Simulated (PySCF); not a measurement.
# One shape, several levels: P2H4 (diphosphine)

Wanted: a comparison of 6 runs (BLYP/aug-cc-pVDZ, M06-2X/aug-cc-pVDZ, PBE0/aug-cc-pVDZ, SVWN5/aug-cc-pVDZ, r2SCAN/aug-cc-pVDZ, CCSD(T)/aug-cc-pVDZ) of P2H4 (diphosphine). Input form: a Python script.

The calculation is run with PySCF 2.14.0.

2 further runs of the same task are left out: 2 set aside as unsound or not needed. Runs told in other sessions of the task aren't counted.

**1. The structure to begin with**

P2H4: 6 atoms, total charge 0, spin state singlet. As SMILES, `PP`. One bond was lengthened or shortened from a relaxed shape.

Bond lengths: P1–P2 2.227 Å, P1–H3 1.422 Å, P1–H4 1.635 Å, P2–H5 1.422 Å, P2–H6 1.422 Å. Angles: P1–P2–H5 93.6°, P1–P2–H6 93.6°, P2–P1–H3 93.6°, P2–P1–H4 93.6°, H5–P2–H6 92.0°, H3–P1–H4 92.0°.

**2. A single-point energy at BLYP/aug-cc-pVDZ (run 1)**

File job.py:

```python
from pyscf import gto, dft

mol = gto.Mole()
mol.atom = [
    ('P', (0.505674, -0.997187, 0.069583)),
    ('P', (-0.224626, 1.100713, 0.229983)),
    ('H', (-0.356426, -1.469987, 1.096883)),
    ('H', (-0.572100, -1.392900, -1.094900)),
    ('H', (0.643374, 1.576213, -0.791017)),
    ('H', (0.706974, 1.441213, 1.248883)),
]
mol.verbose = 3
mol.basis = 'aug-cc-pvdz'
mol.max_memory = 1860
mol.build()

calc0 = dft.RKS(mol, xc='blyp')
calc0.grids.level = 5
calc0.conv_tol = 1e-10
calc0.kernel()
if not calc0.converged:
    calc0 = calc0.newton().run(calc0.mo_coeff, calc0.mo_occ)

etot = calc0.e_tot
print(f'total energy: {etot:.8f} hartree')
```

Launch:

```
$ OMP_NUM_THREADS=1 python job.py
```

Standard output:

```text
converged SCF energy = -685.070941121937
total energy: -685.07094112 hartree
```

It took 13 s on 1 thread of Arm Neoverse V1, shared host; peak memory 0.44 GiB.

**3. The energy at M06-2X/aug-cc-pVDZ (run 2)**

File job.py:

```python
from pyscf import gto, dft

mol = gto.Mole()
mol.atom = '''
P    0.505674  -0.997187   0.069583
P   -0.224626   1.100713   0.229983
H   -0.356426  -1.469987   1.096883
H   -0.572100  -1.392900  -1.094900
H    0.643374   1.576213  -0.791017
H    0.706974   1.441213   1.248883
'''
mol.max_memory = 1860
mol.charge = 0
mol.basis = 'aug-cc-pvdz'
mol.spin = 0
mol.verbose = 3
mol.build()

ks = dft.RKS(mol)
ks.xc = 'm06-2x'
ks.conv_tol = 1e-10
ks.grids.level = 5
ks.kernel()
if not ks.converged:
    ks = ks.newton().run(ks.mo_coeff, ks.mo_occ)

etot = ks.e_tot
print(f'total energy: {etot:.8f} hartree')
```

Launch:

```
$ OMP_NUM_THREADS=1 python job.py
```

Standard output:

```text
converged SCF energy = -685.030459497412
total energy: -685.03045950 hartree
```

Wall time 26 s (1 thread of Arm Neoverse V1, shared host); peak memory 0.47 GiB.

Runs 3 to 4 aren't shown in full; the table further down has their settings and results.

**4. A single-point energy at r2SCAN/aug-cc-pVDZ (run 5)**

File run.py:

```python
from pyscf import gto, dft

mol = gto.M(
    atom='''
P      0.955585    -1.884410     0.131493
P     -0.424482     2.080046     0.434605
H     -0.673548    -2.777873     2.072808
H     -1.081112    -2.632200    -2.069061
H      1.215801     2.978611    -1.494805
H      1.335987     2.723498     2.360047
''',
    max_memory=1860,
    basis='aug-cc-pvdz',
    verbose=3,
    unit='bohr',
    spin=0,
)

calc0 = dft.RKS(mol)
calc0.xc = 'r2scan'
calc0.conv_tol = 1e-10
calc0.grids.level = 5
calc0.kernel()
if not calc0.converged:
    calc0 = calc0.newton().run(calc0.mo_coeff, calc0.mo_occ)

e_final = calc0.e_tot
print('Final energy', e_final)
```

Launch:

```
$ OMP_NUM_THREADS=1 python run.py
```

Standard output:

```text
converged SCF energy = -685.031181513513
Final energy -685.0311815135127
```

Wall time 26 s (1 thread of Arm Neoverse V1, shared host); peak memory 0.47 GiB.

**5. The energy at CCSD(T)/aug-cc-pVDZ (run 6)**

File job.py:

```python
from pyscf import gto, cc

system = gto.M(
    atom='''
P      0.505674    -0.997187     0.069583
P     -0.224626     1.100713     0.229983
H     -0.356426    -1.469987     1.096883
H     -0.572100    -1.392900    -1.094900
H      0.643374     1.576213    -0.791017
H      0.706974     1.441213     1.248883
''',
    verbose=3,
    basis='aug-cc-pvdz',
    max_memory=1860,
    charge=0,
)

mf = system.RHF()
mf.conv_tol = 1e-10
mf.kernel()
if not mf.converged:
    mf = mf.newton().run(mf.mo_coeff, mf.mo_occ)

mycc = cc.CCSD(mf, frozen=10)
mycc.kernel()
e_t = mycc.ccsd_t()
e_tot = mycc.e_tot + e_t
print('E(%s) = %.9f' % ('CCSD(T)', e_tot))
```

Launch:

```
$ OMP_NUM_THREADS=1 python job.py
```

Standard output:

```text
converged SCF energy = -683.782728137585
E(CCSD) = -684.0966023383927  E_corr = -0.3138742008076617
CCSD(T) correction = -0.0113291446631594
E(CCSD(T)) = -684.107931483
```

It took 16 s on 1 thread of Arm Neoverse V1, shared host; peak memory 0.4 GiB.

**6. All runs side by side**

| run | level | integration grid | frozen core orbitals | energy (Eh) | dipole moment (D) of the reference | HOMO energy (eV) | LUMO energy (eV) | wall time |
| --- | --- | --- | --- | --- | --- | --- | --- | --- |
| 1 | BLYP/aug-cc-pVDZ | 5 | – | -685.070941 | 0.26 | -5.76 | -1.28 | 13 s |
| 2 | M06-2X/aug-cc-pVDZ | 5 | – | -685.030459 | 0.24 | -7.89 | -0.31 | 26 s |
| 3 | PBE0/aug-cc-pVDZ | 5 | – | -684.825969 | 0.23 | -6.94 | -0.62 | 12 s |
| 4 | SVWN5/aug-cc-pVDZ | 5 | – | -682.528578 | 0.20 | -5.94 | -1.44 | 8.7 s |
| 5 | r2SCAN/aug-cc-pVDZ | 5 | – | -685.031182 | 0.23 | -6.10 | -0.96 | 26 s |
| 6 | CCSD(T)/aug-cc-pVDZ | – | 10 | -684.107931 | 0.30 | -9.32 | 0.94 | 16 s |

**7. Results**

| quantity | value |
| --- | --- |
| run 6: total energy | -684.10793 Eh |
| run 6: dipole moment (Hartree–Fock density) | 0.30 D |
| run 6: HOMO energy (Hartree–Fock orbitals) | -9.32 eV |
| run 6: LUMO energy (Hartree–Fock orbitals) | 0.94 eV |
| run 6: HOMO–LUMO gap (Hartree–Fock orbitals) | 10.26 eV |
| run 6: correlation energy (10 core orbitals frozen) | -325.2 mEh |
| run 6: (T) correction | -11.33 mEh |
| run 6: T1 diagnostic | 0.015 |

Over runs 1, 2, 3, 4, 5 the dipole moment (its size) runs from 0.20 D (SVWN5/aug-cc-pVDZ) to 0.26 D (BLYP/aug-cc-pVDZ). Over runs 1, 2, 3, 4, 5 the HOMO–LUMO gap runs from 4.49 eV (BLYP/aug-cc-pVDZ) to 7.58 eV (M06-2X/aug-cc-pVDZ). Totals of different functionals can't be ranked against each other. All runs together took 1.7 min, the longest 26 s.
